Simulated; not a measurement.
Cohesive energy (eV/atom) of 21 elemental metals, computed with r²SCAN (PAW) and with HSE06 (PAW). The set holds measured phases with no doubt noted on the run or the magnetic state but for the caveats below. 23 more of the class have both values but aren't in it, for one of these reasons: built or high-temperature cells, doubts on the run or the magnetic state, unlike cells, values of zero, layered or molecular crystals. Solids without a value at one level (not run, failed, or a magnetic order lost), or held back for tests, aren't counted.

All rows, in order of the shift (worked out from unrounded values):

```tsv
solid	r²SCAN	HSE06	shift (eV/atom)
fcc Cu	3.89	3.08	-0.81
fcc Au	3.43	2.92	-0.51
fcc Ag	2.87	2.38	-0.49
hcp Lu	4.30	4.00	-0.30
hcp Zn	1.47	1.18	-0.29
fcc Ca	2.08	1.81	-0.28
bcc Ba	2.04	1.77	-0.27
fcc Sr	1.79	1.57	-0.22
hcp Cd	1.07	0.87	-0.20
α-phase Ga	2.84	2.64	-0.20
hcp Mg	1.71	1.52	-0.19
fcc Al	3.59	3.42	-0.17
hcp Tl	2.09	1.97	-0.11
hcp Be	3.80	3.70	-0.10
body-centred tetragonal In	2.40	2.32	-0.08
bcc Na	1.08	1.04	-0.03
fcc Pb	2.82	2.79	-0.03
bcc Li	1.58	1.55	-0.02
bcc K	0.85	0.84	-0.01
bcc Rb	0.75	0.75	0.00
bcc Cs	0.68	0.69	+0.01
```

The shift from r²SCAN to HSE06 has a median of -0.19 eV/atom, and eight in ten lie between -0.49 eV/atom and -0.01 eV/atom; HSE06 is the larger in 1 of 21. Each level is at its own cell, so the shift holds the change of volume too.

The program's runs of these crystals have no spin polarisation.

Spin–orbit coupling is left out, also for the solids with elements from indium on (body-centred tetragonal In, bcc Ba, hcp Tl, bcc Cs, fcc Pb, hcp Lu, fcc Au); its size isn't shown.

Free atoms are spin-polarised, in the lowest state found; at levels without +SOC their spin–orbit coupling is left out. Each level is taken at its own relaxed cell. The program's density-functional and Hartree–Fock values are scalar-relativistic unless marked +SOC, with PAW data made under PBE.
